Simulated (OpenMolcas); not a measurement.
# C2H2O2 (glyoxal): a chain of runs

Wanted: a series of 8 runs (UHF/aug-cc-pVDZ, CASSCF(2,2)/aug-cc-pVDZ, CASPT2(2,2)/aug-cc-pVDZ, CASPT2[IPEA 0](2,2)/aug-cc-pVDZ, SC-NEVPT2(2,2)/aug-cc-pVDZ, PC-NEVPT2(2,2)/aug-cc-pVDZ, MC-PDFT[tPBE](2,2)/aug-cc-pVDZ, MC-PDFT[ftPBE](2,2)/aug-cc-pVDZ) of C2H2O2 (glyoxal). 

The results are computed with OpenMolcas 26.06.

### 1 The molecule

The species is C2H2O2 (6 atoms), meant as a singlet with charge 0. SMILES: `O=CC=O`. The C2–H5 distance was set to 2.438 Å, away from the relaxed value. At this shape a bond of the SMILES string is far longer than usual.

Bond lengths: O1–C2 1.197 Å, C2–C3 1.519 Å, C3–O4 1.197 Å, C3–H6 1.108 Å. Angles: O1–C2–C3 121.5°, C2–C3–O4 121.5°, C2–C3–H6 114.8°, O4–C3–H6 123.7°.

### 2 The energy at UHF/aug-cc-pVDZ (run 1)

step1.input

```
* C2H2O2 Hartree-Fock
&GATEWAY
BASLIB = $CurrDir
COORD
6
angstrom
O        0.972757      -1.596726      -1.467238
C        0.356987      -0.972056      -0.652128
C       -0.689613      -1.632326       0.228852
O       -1.303183      -1.008276       1.046092
H        0.661710       1.415330      -0.264310
H       -0.829713      -2.717036       0.051032
BASIS = aug-cc-pVDZ
GROUP = NoSym
&SEWARD
&SCF
UHF
SCRAMBLE = 0.25
PRORBITALS = 1 1
```

The basis set aug-cc-pVDZ is read from a file made from the Basis Set Exchange's data (not shown).

Launch:

```bash
$ export MOLCAS_MEM=1860
$ pymolcas step1.input > step1.log
```

Standard output, shortened:

```text
--- Start Module: gateway ---
[...]
--- Stop Module: gateway /rc=_RC_ALL_IS_WELL_ ---
--- Start Module: seward ---
[...]
      Basis functions          110
--- Stop Module: seward /rc=_RC_ALL_IS_WELL_ ---
[...]
--- Start Module: scf ---
[...]
       Convergence after  45 Iterations
[...]
::    Total SCF energy                               -226.5009560790
[...]
      Total spin, S                                     0.5903094116
[...]
      Total electronic charge=   30.000000
      Total            charge=   -0.000000
[...]
      Dipole Moment (debye):
      Origin of the operator (angstrom)=   -0.1628   -1.2797   -0.2074
                   X= -3.1813E-01               Y= -1.1898E+00               Z= -3.1569E-02           Total=  1.2320E+00
      Quadrupole Moment (debye*angstrom):
[...]
--- Stop Module: scf /rc=_RC_ALL_IS_WELL_ ---
[...]
```

It took 29 s on 1 thread of Arm Neoverse V2, shared host; peak memory 0.65 GiB.

### 3 A single-point energy at CASSCF(2,2)/aug-cc-pVDZ (run 2)

step2.input

```
* C2H2O2 CASSCF
&GATEWAY
BasLib = $CurrDir
Coord
6
angstrom
O        0.972757      -1.596726      -1.467238
C        0.356987      -0.972056      -0.652128
C       -0.689613      -1.632326       0.228852
O       -1.303183      -1.008276       1.046092
H        0.661710       1.415330      -0.264310
H       -0.829713      -2.717036       0.051032
Basis = aug-cc-pVDZ
Group = NoSym
&SEWARD
&RASSCF
FileOrb = $CurrDir/step1.UnaOrb
Spin = 1
Nactel = 2 0 0
Inactive = 14
Ras2 = 2
OrbListing = Few
```

The basis set aug-cc-pVDZ is read from a file made from the Basis Set Exchange's data (not shown).

Launch:

```bash
$ export MOLCAS_MEM=1860
$ pymolcas step2.input > step2.log
```

Standard output, shortened:

```text
--- Start Module: gateway ---
[...]
--- Stop Module: gateway /rc=_RC_ALL_IS_WELL_ ---
--- Start Module: seward ---
[...]
      Basis functions          110
--- Stop Module: seward /rc=_RC_ALL_IS_WELL_ ---
[...]
--- Start Module: rasscf ---
[...]
      Number of active orbitals                  2
[...]
      Spin quantum number                      0.0
[...]
      Active orbitals                            2
[...]
      Number of CSFs                             3
[...]
      Number of root(s) required                 1
[...]
      Convergence after 12 iterations
[...]
      printout of CI-coefficients larger than  0.05 for root  1
      energy=    -226.509496
      conf/sym  11     Coeff  Weight
             1  20  -0.88420 0.78181
             3  02   0.46711 0.21819
      Natural orbitals and occupation numbers for root  1
      sym 1:   1.563620   0.436380
      ************************************************************************************************************************
      *                                                    Final results                                                     *
[...]
::    RASSCF root number  1 Total energy:   -226.50949610
[...]
      Total electronic charge=   30.000000
      Total            charge=   -0.000000
[...]
      Dipole Moment (debye):
      Origin of the operator (angstrom)=   -0.1628   -1.2797   -0.2074
                   X= -3.3630E-01               Y= -1.1987E+00               Z= -1.5793E-02           Total=  1.2450E+00
      Quadrupole Moment (debye*angstrom):
[...]
--- Stop Module: rasscf /rc=_RC_ALL_IS_WELL_ ---
[...]
```

Wall time 14 s (1 thread of Arm Neoverse V2, shared host); peak memory 0.65 GiB.

Runs 3 to 7 aren't shown in full; the table further down has their settings and results.

### 4 A single-point energy at MC-PDFT[ftPBE](2,2)/aug-cc-pVDZ (run 8)

step8.input

```
* C2H2O2 MC-PDFT

&gateway
  baslib
  $CurrDir
  coord
  6
  angstrom
  O        0.972757      -1.596726      -1.467238
  C        0.356987      -0.972056      -0.652128
  C       -0.689613      -1.632326       0.228852
  O       -1.303183      -1.008276       1.046092
  H        0.661710       1.415330      -0.264310
  H       -0.829713      -2.717036       0.051032
  basis
  aug-cc-pVDZ
  group
  NoSym

&seward

&rasscf
  fileorb
  $CurrDir/step2.RasOrb
  spin
  1
  nactel
  2 0 0
  inactive
  14
  ras2
  2
  orblisting
  Few

&mcpdft
  ksdft
  FT:PBE
```

The basis set aug-cc-pVDZ is read from a file made from the Basis Set Exchange's data (not shown).

Launch:

```bash
$ export MOLCAS_MEM=1860
$ pymolcas step8.input > step8.log
```

Standard output, shortened:

```text
--- Start Module: gateway ---
[...]
--- Stop Module: gateway /rc=_RC_ALL_IS_WELL_ ---
[...]
      Basis functions          110
[...]
--- Start Module: rasscf ---
[...]
      Number of active orbitals                  2
[...]
      Spin quantum number                      0.0
[...]
      Active orbitals                            2
[...]
      Number of CSFs                             3
[...]
      Number of root(s) required                 1
[...]
      Convergence after  4 iterations
[...]
      printout of CI-coefficients larger than  0.05 for root  1
      energy=    -226.509496
      conf/sym  11     Coeff  Weight
             1  20  -0.88420 0.78181
             3  02   0.46711 0.21819
      Natural orbitals and occupation numbers for root  1
      sym 1:   1.563619   0.436381
      ************************************************************************************************************************
      *                                                    Final results                                                     *
[...]
::    RASSCF root number  1 Total energy:   -226.50949610
[...]
      Total electronic charge=   30.000000
      Total            charge=   -0.000000
[...]
      Dipole Moment (debye):
      Origin of the operator (angstrom)=   -0.1628   -1.2797   -0.2074
                   X= -3.3630E-01               Y= -1.1987E+00               Z= -1.5796E-02           Total=  1.2451E+00
      Quadrupole Moment (debye*angstrom):
[...]
--- Stop Module: rasscf /rc=_RC_ALL_IS_WELL_ ---
[...]
--- Start Module: mcpdft ---
[...]
 ###    WARNING: Deprecation warning: KSDF should be replaced                ###
 ###    with FUNC keyword                                                    ###
 ###############################################################################
[...]
::    MCPDFT root number  1 Total energy:   -227.52065647
--- Stop Module: mcpdft /rc=_RC_ALL_IS_WELL_ ---
[...]
```

Run time: 11 s. Hardware: 1 thread of Arm Neoverse V2, shared host; peak memory 0.65 GiB.

### 5 The series

| run | level | scramble | active rule | energy (Eh) | dipole moment (D) of the reference | wall time |
| --- | --- | --- | --- | --- | --- | --- |
| 1 | UHF/aug-cc-pVDZ | 0.25 | – | -226.500956 | 1.23 | 29 s |
| 2 | CASSCF(2,2)/aug-cc-pVDZ | – | uhf natural orbitals | -226.509496 | 1.25 | 14 s |
| 3 | CASPT2(2,2)/aug-cc-pVDZ | – | uhf natural orbitals | -227.146756 | 1.25 | 11 s |
| 4 | CASPT2[IPEA 0](2,2)/aug-cc-pVDZ | – | uhf natural orbitals | -227.150562 | 1.25 | 11 s |
| 5 | SC-NEVPT2(2,2)/aug-cc-pVDZ | – | uhf natural orbitals | -227.141936 | 1.25 | 11 s |
| 6 | PC-NEVPT2(2,2)/aug-cc-pVDZ | – | uhf natural orbitals | -227.142020 | 1.25 | 11 s |
| 7 | MC-PDFT[tPBE](2,2)/aug-cc-pVDZ | – | uhf natural orbitals | -227.434138 | 1.25 | 11 s |
| 8 | MC-PDFT[ftPBE](2,2)/aug-cc-pVDZ | – | uhf natural orbitals | -227.520656 | 1.25 | 11 s |

### 6 What came out

| quantity | value |
| --- | --- |
| run 8, MC-PDFT[ftPBE](2,2)/aug-cc-pVDZ: total energy | -227.52066 Eh |
| run 8, MC-PDFT[ftPBE](2,2)/aug-cc-pVDZ: dipole moment (CASSCF density) | 1.25 D |

Below the UHF energy at the same shape and in the same basis (aug-cc-pVDZ): CASSCF(2,2) -8.5 mEh; CASPT2(2,2) -645.8 mEh; CASPT2[IPEA 0](2,2) -649.6 mEh; SC-NEVPT2(2,2) -641.0 mEh; PC-NEVPT2(2,2) -641.1 mEh. Active-space methods hold only the correlation inside their space unless a perturbation or CI step follows. Spin contamination of the reference: run 1 ⟨S²⟩ = 0.94. Where it is this large, the reference is a mixture of spin states, and values that rest on it are in doubt. All runs together took 1.8 min, the longest 29 s.
